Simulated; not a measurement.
## Molecular dynamics of BFH3N

Input:

```yaml
crystal:
  periodic: [false, false, false]
  atoms:
    - { symbol: B, position_ang: [0.069276, -0.019371, -0.038543] }
    - { symbol: H, position_ang: [-0.044262, -0.607147, 1.012207] }
    - { symbol: "N", position_ang: [1.272912, -0.006004, -0.737755] }
    - { symbol: H, position_ang: [2.100578, -0.480066, -0.405966] }
    - { symbol: H, position_ang: [1.389688, 0.480565, -1.617889] }
    - { symbol: F, position_ang: [-0.986392, 0.632023, -0.537054] }
basis:
  gaussian: { orbitals: def2-SVP }
hamiltonian:
  xc: pbe0
  dispersion: d4
md:
  timestep: 0.25
  n_steps: 250
  ensemble: nve
  temperature: 300.0
  initial_velocities: maxwell_boltzmann
  seed: 850442
```

Launched with:

```bash
$ dft run input.yaml --threads 1 --pin off --max-ram 2048MiB --backend cpu --events-out ev --progress --plain --runs-dir out
```

It starts from a relaxed structure.

Output, in part (one step line in 3, the closing report, with atoms numbered from 0):

```
md step     0: t =     0.00 fs  T =   300.0 K  F+E_penalty+E_count = -4925.74010555 eV  E_kin = 0.155112 eV  conserved = -4925.58499355 eV  (22 SCF iters)
md step     3: t =     0.75 fs  T =   290.7 K  F+E_penalty+E_count = -4925.73530029 eV  E_kin = 0.150318 eV  conserved = -4925.58498248 eV  (21 SCF iters)
md step     6: t =     1.50 fs  T =   266.9 K  F+E_penalty+E_count = -4925.72295749 eV  E_kin = 0.138005 eV  conserved = -4925.58495268 eV  (22 SCF iters)
md step     9: t =     2.25 fs  T =   236.6 K  F+E_penalty+E_count = -4925.70723649 eV  E_kin = 0.122313 eV  conserved = -4925.58492324 eV  (22 SCF iters)
md step    12: t =     3.00 fs  T =   207.6 K  F+E_penalty+E_count = -4925.69224751 eV  E_kin = 0.107338 eV  conserved = -4925.58490968 eV  (21 SCF iters)
md step    15: t =     3.75 fs  T =   183.8 K  F+E_penalty+E_count = -4925.67993144 eV  E_kin = 0.095017 eV  conserved = -4925.58491396 eV  (21 SCF iters)
md step    18: t =     4.50 fs  T =   164.1 K  F+E_penalty+E_count = -4925.66976258 eV  E_kin = 0.084837 eV  conserved = -4925.58492519 eV  (20 SCF iters)
md step    21: t =     5.25 fs  T =   145.6 K  F+E_penalty+E_count = -4925.66022547 eV  E_kin = 0.075296 eV  conserved = -4925.58492929 eV  (21 SCF iters)
md step    24: t =     6.00 fs  T =   127.3 K  F+E_penalty+E_count = -4925.65071829 eV  E_kin = 0.065797 eV  conserved = -4925.58492153 eV  (20 SCF iters)
md step    27: t =     6.75 fs  T =   110.8 K  F+E_penalty+E_count = -4925.64220282 eV  E_kin = 0.057292 eV  conserved = -4925.58491038 eV  (21 SCF iters)
md step    30: t =     7.50 fs  T =    99.1 K  F+E_penalty+E_count = -4925.63612920 eV  E_kin = 0.051222 eV  conserved = -4925.58490700 eV  (20 SCF iters)
md step    33: t =     8.25 fs  T =    93.0 K  F+E_penalty+E_count = -4925.63299422 eV  E_kin = 0.048082 eV  conserved = -4925.58491236 eV  (20 SCF iters)
md step    36: t =     9.00 fs  T =    91.4 K  F+E_penalty+E_count = -4925.63217008 eV  E_kin = 0.047252 eV  conserved = -4925.58491834 eV  (22 SCF iters)
md step    39: t =     9.75 fs  T =    92.8 K  F+E_penalty+E_count = -4925.63290205 eV  E_kin = 0.047983 eV  conserved = -4925.58491952 eV  (22 SCF iters)
md step    42: t =    10.50 fs  T =    96.9 K  F+E_penalty+E_count = -4925.63500198 eV  E_kin = 0.050083 eV  conserved = -4925.58491919 eV  (23 SCF iters)
md step    45: t =    11.25 fs  T =   103.5 K  F+E_penalty+E_count = -4925.63844528 eV  E_kin = 0.053521 eV  conserved = -4925.58492397 eV  (22 SCF iters)
md step    48: t =    12.00 fs  T =   111.3 K  F+E_penalty+E_count = -4925.64250487 eV  E_kin = 0.057569 eV  conserved = -4925.58493606 eV  (21 SCF iters)
md step    51: t =    12.75 fs  T =   117.0 K  F+E_penalty+E_count = -4925.64546467 eV  E_kin = 0.060515 eV  conserved = -4925.58495009 eV  (20 SCF iters)
md step    54: t =    13.50 fs  T =   116.8 K  F+E_penalty+E_count = -4925.64536898 eV  E_kin = 0.060413 eV  conserved = -4925.58495573 eV  (20 SCF iters)
md step    57: t =    14.25 fs  T =   109.3 K  F+E_penalty+E_count = -4925.64145795 eV  E_kin = 0.056513 eV  conserved = -4925.58494467 eV  (21 SCF iters)
md step    60: t =    15.00 fs  T =    97.4 K  F+E_penalty+E_count = -4925.63527412 eV  E_kin = 0.050355 eV  conserved = -4925.58491924 eV  (21 SCF iters)
md step    63: t =    15.75 fs  T =    87.7 K  F+E_penalty+E_count = -4925.63025880 eV  E_kin = 0.045363 eV  conserved = -4925.58489555 eV  (22 SCF iters)
md step    66: t =    16.50 fs  T =    86.5 K  F+E_penalty+E_count = -4925.62959372 eV  E_kin = 0.044702 eV  conserved = -4925.58489159 eV  (22 SCF iters)
md step    69: t =    17.25 fs  T =    94.6 K  F+E_penalty+E_count = -4925.63380387 eV  E_kin = 0.048893 eV  conserved = -4925.58491051 eV  (20 SCF iters)
md step    72: t =    18.00 fs  T =   107.1 K  F+E_penalty+E_count = -4925.64032771 eV  E_kin = 0.055391 eV  conserved = -4925.58493714 eV  (21 SCF iters)
md step    75: t =    18.75 fs  T =   117.3 K  F+E_penalty+E_count = -4925.64558417 eV  E_kin = 0.060633 eV  conserved = -4925.58495103 eV  (21 SCF iters)
md step    78: t =    19.50 fs  T =   121.4 K  F+E_penalty+E_count = -4925.64769474 eV  E_kin = 0.062751 eV  conserved = -4925.58494401 eV  (21 SCF iters)
md step    81: t =    20.25 fs  T =   121.3 K  F+E_penalty+E_count = -4925.64761821 eV  E_kin = 0.062694 eV  conserved = -4925.58492389 eV  (21 SCF iters)
md step    84: t =    21.00 fs  T =   122.2 K  F+E_penalty+E_count = -4925.64811023 eV  E_kin = 0.063204 eV  conserved = -4925.58490623 eV  (20 SCF iters)
md step    87: t =    21.75 fs  T =   129.0 K  F+E_penalty+E_count = -4925.65159070 eV  E_kin = 0.066688 eV  conserved = -4925.58490292 eV  (20 SCF iters)
md step    90: t =    22.50 fs  T =   142.3 K  F+E_penalty+E_count = -4925.65851004 eV  E_kin = 0.073596 eV  conserved = -4925.58491432 eV  (20 SCF iters)
md step    93: t =    23.25 fs  T =   159.3 K  F+E_penalty+E_count = -4925.66730676 eV  E_kin = 0.082377 eV  conserved = -4925.58492939 eV  (21 SCF iters)
md step    96: t =    24.00 fs  T =   175.9 K  F+E_penalty+E_count = -4925.67589062 eV  E_kin = 0.090955 eV  conserved = -4925.58493565 eV  (20 SCF iters)
md step    99: t =    24.75 fs  T =   190.2 K  F+E_penalty+E_count = -4925.68328207 eV  E_kin = 0.098350 eV  conserved = -4925.58493187 eV  (20 SCF iters)
md step   102: t =    25.50 fs  T =   202.8 K  F+E_penalty+E_count = -4925.68979075 eV  E_kin = 0.104862 eV  conserved = -4925.58492902 eV  (20 SCF iters)
md step   105: t =    26.25 fs  T =   214.2 K  F+E_penalty+E_count = -4925.69568014 eV  E_kin = 0.110745 eV  conserved = -4925.58493540 eV  (21 SCF iters)
md step   108: t =    27.00 fs  T =   222.8 K  F+E_penalty+E_count = -4925.70012172 eV  E_kin = 0.115176 eV  conserved = -4925.58494616 eV  (23 SCF iters)
md step   111: t =    27.75 fs  T =   226.1 K  F+E_penalty+E_count = -4925.70185424 eV  E_kin = 0.116905 eV  conserved = -4925.58494888 eV  (21 SCF iters)
md step   114: t =    28.50 fs  T =   223.9 K  F+E_penalty+E_count = -4925.70070148 eV  E_kin = 0.115762 eV  conserved = -4925.58493996 eV  (20 SCF iters)
md step   117: t =    29.25 fs  T =   218.7 K  F+E_penalty+E_count = -4925.69801460 eV  E_kin = 0.113086 eV  conserved = -4925.58492850 eV  (21 SCF iters)
md step   120: t =    30.00 fs  T =   213.8 K  F+E_penalty+E_count = -4925.69544500 eV  E_kin = 0.110518 eV  conserved = -4925.58492700 eV  (21 SCF iters)
md step   123: t =    30.75 fs  T =   209.5 K  F+E_penalty+E_count = -4925.69324975 eV  E_kin = 0.108310 eV  conserved = -4925.58493973 eV  (20 SCF iters)
md step   126: t =    31.50 fs  T =   202.6 K  F+E_penalty+E_count = -4925.68973562 eV  E_kin = 0.104778 eV  conserved = -4925.58495761 eV  (21 SCF iters)
md step   129: t =    32.25 fs  T =   188.6 K  F+E_penalty+E_count = -4925.68249429 eV  E_kin = 0.097530 eV  conserved = -4925.58496405 eV  (20 SCF iters)
md step   132: t =    33.00 fs  T =   165.8 K  F+E_penalty+E_count = -4925.67066426 eV  E_kin = 0.085717 eV  conserved = -4925.58494760 eV  (20 SCF iters)
md step   135: t =    33.75 fs  T =   138.3 K  F+E_penalty+E_count = -4925.65644377 eV  E_kin = 0.071530 eV  conserved = -4925.58491403 eV  (20 SCF iters)
md step   138: t =    34.50 fs  T =   114.9 K  F+E_penalty+E_count = -4925.64429484 eV  E_kin = 0.059410 eV  conserved = -4925.58488496 eV  (20 SCF iters)
md step   141: t =    35.25 fs  T =   102.9 K  F+E_penalty+E_count = -4925.63806028 eV  E_kin = 0.053179 eV  conserved = -4925.58488082 eV  (20 SCF iters)
md step   144: t =    36.00 fs  T =   103.3 K  F+E_penalty+E_count = -4925.63830948 eV  E_kin = 0.053408 eV  conserved = -4925.58490164 eV  (20 SCF iters)
md step   147: t =    36.75 fs  T =   111.0 K  F+E_penalty+E_count = -4925.64230228 eV  E_kin = 0.057374 eV  conserved = -4925.58492825 eV  (20 SCF iters)
md step   150: t =    37.50 fs  T =   119.0 K  F+E_penalty+E_count = -4925.64648199 eV  E_kin = 0.061541 eV  conserved = -4925.58494108 eV  (21 SCF iters)
md step   153: t =    38.25 fs  T =   124.0 K  F+E_penalty+E_count = -4925.64906494 eV  E_kin = 0.064129 eV  conserved = -4925.58493629 eV  (22 SCF iters)
md step   156: t =    39.00 fs  T =   127.0 K  F+E_penalty+E_count = -4925.65061184 eV  E_kin = 0.065687 eV  conserved = -4925.58492468 eV  (21 SCF iters)
md step   159: t =    39.75 fs  T =   131.0 K  F+E_penalty+E_count = -4925.65263126 eV  E_kin = 0.067712 eV  conserved = -4925.58491952 eV  (22 SCF iters)
md step   162: t =    40.50 fs  T =   137.1 K  F+E_penalty+E_count = -4925.65580085 eV  E_kin = 0.070875 eV  conserved = -4925.58492575 eV  (21 SCF iters)
md step   165: t =    41.25 fs  T =   143.8 K  F+E_penalty+E_count = -4925.65928306 eV  E_kin = 0.074345 eV  conserved = -4925.58493758 eV  (20 SCF iters)
md step   168: t =    42.00 fs  T =   148.0 K  F+E_penalty+E_count = -4925.66148090 eV  E_kin = 0.076536 eV  conserved = -4925.58494483 eV  (20 SCF iters)
md step   171: t =    42.75 fs  T =   147.8 K  F+E_penalty+E_count = -4925.66138711 eV  E_kin = 0.076444 eV  conserved = -4925.58494282 eV  (20 SCF iters)
md step   174: t =    43.50 fs  T =   143.6 K  F+E_penalty+E_count = -4925.65920334 eV  E_kin = 0.074266 eV  conserved = -4925.58493707 eV  (20 SCF iters)
md step   177: t =    44.25 fs  T =   136.8 K  F+E_penalty+E_count = -4925.65564166 eV  E_kin = 0.070705 eV  conserved = -4925.58493630 eV  (21 SCF iters)
md step   180: t =    45.00 fs  T =   127.5 K  F+E_penalty+E_count = -4925.65084245 eV  E_kin = 0.065902 eV  conserved = -4925.58493996 eV  (20 SCF iters)
md step   183: t =    45.75 fs  T =   115.1 K  F+E_penalty+E_count = -4925.64446403 eV  E_kin = 0.059527 eV  conserved = -4925.58493693 eV  (20 SCF iters)
md step   186: t =    46.50 fs  T =   100.8 K  F+E_penalty+E_count = -4925.63706285 eV  E_kin = 0.052143 eV  conserved = -4925.58492002 eV  (21 SCF iters)
md step   189: t =    47.25 fs  T =    89.2 K  F+E_penalty+E_count = -4925.63101198 eV  E_kin = 0.046115 eV  conserved = -4925.58489656 eV  (21 SCF iters)
md step   192: t =    48.00 fs  T =    86.3 K  F+E_penalty+E_count = -4925.62951196 eV  E_kin = 0.044629 eV  conserved = -4925.58488321 eV  (20 SCF iters)
md step   195: t =    48.75 fs  T =    95.7 K  F+E_penalty+E_count = -4925.63437384 eV  E_kin = 0.049483 eV  conserved = -4925.58489084 eV  (21 SCF iters)
md step   198: t =    49.50 fs  T =   115.4 K  F+E_penalty+E_count = -4925.64455810 eV  E_kin = 0.059643 eV  conserved = -4925.58491521 eV  (20 SCF iters)
md step   201: t =    50.25 fs  T =   138.8 K  F+E_penalty+E_count = -4925.65672201 eV  E_kin = 0.071782 eV  conserved = -4925.58494042 eV  (20 SCF iters)
md step   204: t =    51.00 fs  T =   159.4 K  F+E_penalty+E_count = -4925.66736173 eV  E_kin = 0.082411 eV  conserved = -4925.58495048 eV  (20 SCF iters)
md step   207: t =    51.75 fs  T =   174.2 K  F+E_penalty+E_count = -4925.67498400 eV  E_kin = 0.090043 eV  conserved = -4925.58494111 eV  (20 SCF iters)
md step   210: t =    52.50 fs  T =   185.2 K  F+E_penalty+E_count = -4925.68070259 eV  E_kin = 0.095779 eV  conserved = -4925.58492350 eV  (21 SCF iters)
md step   213: t =    53.25 fs  T =   197.0 K  F+E_penalty+E_count = -4925.68675962 eV  E_kin = 0.101844 eV  conserved = -4925.58491552 eV  (21 SCF iters)
md step   216: t =    54.00 fs  T =   211.3 K  F+E_penalty+E_count = -4925.69419586 eV  E_kin = 0.109270 eV  conserved = -4925.58492543 eV  (20 SCF iters)
md step   219: t =    54.75 fs  T =   225.9 K  F+E_penalty+E_count = -4925.70176370 eV  E_kin = 0.116819 eV  conserved = -4925.58494499 eV  (23 SCF iters)
md step   222: t =    55.50 fs  T =   236.0 K  F+E_penalty+E_count = -4925.70695733 eV  E_kin = 0.121998 eV  conserved = -4925.58495970 eV  (20 SCF iters)
md step   225: t =    56.25 fs  T =   237.8 K  F+E_penalty+E_count = -4925.70790734 eV  E_kin = 0.122945 eV  conserved = -4925.58496252 eV  (20 SCF iters)
md step   228: t =    57.00 fs  T =   230.9 K  F+E_penalty+E_count = -4925.70434502 eV  E_kin = 0.119388 eV  conserved = -4925.58495653 eV  (20 SCF iters)
md step   231: t =    57.75 fs  T =   217.1 K  F+E_penalty+E_count = -4925.69718844 eV  E_kin = 0.112240 eV  conserved = -4925.58494873 eV  (20 SCF iters)
md step   234: t =    58.50 fs  T =   198.6 K  F+E_penalty+E_count = -4925.68760401 eV  E_kin = 0.102661 eV  conserved = -4925.58494287 eV  (20 SCF iters)
md step   237: t =    59.25 fs  T =   177.0 K  F+E_penalty+E_count = -4925.67646999 eV  E_kin = 0.091532 eV  conserved = -4925.58493795 eV  (20 SCF iters)
md step   240: t =    60.00 fs  T =   153.9 K  F+E_penalty+E_count = -4925.66449848 eV  E_kin = 0.079568 eV  conserved = -4925.58493075 eV  (21 SCF iters)
md step   243: t =    60.75 fs  T =   131.1 K  F+E_penalty+E_count = -4925.65268092 eV  E_kin = 0.067761 eV  conserved = -4925.58491994 eV  (20 SCF iters)
md step   246: t =    61.50 fs  T =   111.3 K  F+E_penalty+E_count = -4925.64245858 eV  E_kin = 0.057549 eV  conserved = -4925.58490971 eV  (20 SCF iters)
md step   249: t =    62.25 fs  T =    97.2 K  F+E_penalty+E_count = -4925.63515820 eV  E_kin = 0.050250 eV  conserved = -4925.58490785 eV  (20 SCF iters)
md step   250: t =    62.50 fs  T =    93.9 K  F+E_penalty+E_count = -4925.63345580 eV  E_kin = 0.048546 eV  conserved = -4925.58490982 eV  (23 SCF iters)
Total energy: -4925.63347558 eV, -181.0136915134 hartree
Atom 0 at     0.074796    -0.022122    -0.053460 Å, force    -0.831819    -0.471340     1.062933 eV/Å
Atom 1 at    -0.066005    -0.655764     0.948788 Å, force    -0.023809    -0.035453     0.492729 eV/Å
Atom 2 at     1.256023    -0.009738    -0.725083 Å, force     0.675730     0.206674    -0.684726 eV/Å
Atom 3 at     2.144335    -0.311874    -0.374283 Å, force     0.220157    -0.304288     0.017905 eV/Å
Atom 4 at     1.240971     0.390582    -1.643331 Å, force     0.445822     0.378354    -0.502395 eV/Å
Atom 5 at    -0.970359     0.634771    -0.534876 Å, force    -0.486082     0.226052    -0.386446 eV/Å
Dipole moment:     0.503879    -0.055863    -0.162882 e Å
```

The run went to its last step. The conserved energy stayed within 0.02 meV per atom of its start (net change 0.014 meV per atom), so the integration is sound. Over the second half the temperature averaged 0.50 of the 300 K drawn at the start: a run that starts near a minimum puts about half its kinetic energy into the potential. A run of 0.062 ps of so small a system gives no equilibrium averages.

The same pairs are bonded in the first frame and the last. Pairs count as bonded within 1.25 times the sum of covalent radii (0.12 Å more for H–H).

Last frame:

```xyz
6
Properties=species:S:1:pos:R:3
B 0.075 -0.022 -0.053
H -0.066 -0.656 0.949
N 1.256 -0.010 -0.725
H 2.144 -0.312 -0.374
H 1.241 0.391 -1.643
F -0.970 0.635 -0.535
```

Time of the run: 4.2 min on 1 thread of Arm Neoverse V2, on a shared host, peak memory 0.098 GiB.
